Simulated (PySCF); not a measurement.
C5H8N (doublet state).
Atom-mapped SMILES: `[CH3:1][C:2]([CH3:3])[CH2:4][C:5]#[N:6]` (hydrogens: H7, H8, H9 on C1; H10, H11, H12 on C3; H13, H14 on C4)

Method: PBE0-D3(BJ)/def2-SVP geometry optimisation, gas phase (PySCF 2.14.0).

Task: Give the optimised bond lengths and angles.

Result: 
```csv
bond,length (Å)
"C1–C2, C2–C3",1.487
C2–C4,1.504
C4–C5,1.466
C5≡N6,1.158
"C1–H7, C3–H10",1.110
C1–H8 and 3 like bonds,1.101
"C4–H13, C4–H14",1.103
```

Bonds in one row agree within 0.01 Å and their mean is given. A selection of angles:
```csv
angle,degrees
C2–C1–H7,111.5
H7–C1–H8,106.5
C1–C2–C3,120.1
C1–C2–C4,117.9
C2–C4–C5,111.7
C2–C4–H13,111.1
C5–C4–H13,107.8
H13–C4–H14,107.2
C4–C5–N6,176.8
```

Torsions: C1–C2–C4–C5 78° (synclinal).

C2 (carbon bonded to 3 C) is almost planar (angles 120.1°, 118.1° and 117.9°, sum 356.0°, 0.17 Å off the plane of its three neighbours). Of the pairs four or more bonds apart, H11···H14 is among the closest relative to their van der Waals radii: 2.46 Å, 102 % of the sum of Bondi's values. The 4 C–C bonds span 1.466 Å (C4–C5, drawn single) to 1.504 Å (C2–C4, drawn single), a spread of 0.038 Å.

No frequency check. ⟨S²⟩ = 0.755 (exact for a doublet: 0.75).

One conformer stands for the species.

Run time: the PBE0-D3(BJ)/def2-SVP geometry optimisation behind this (14 atoms in its input) took 88 s (wall time) on one thread (processor not recorded).
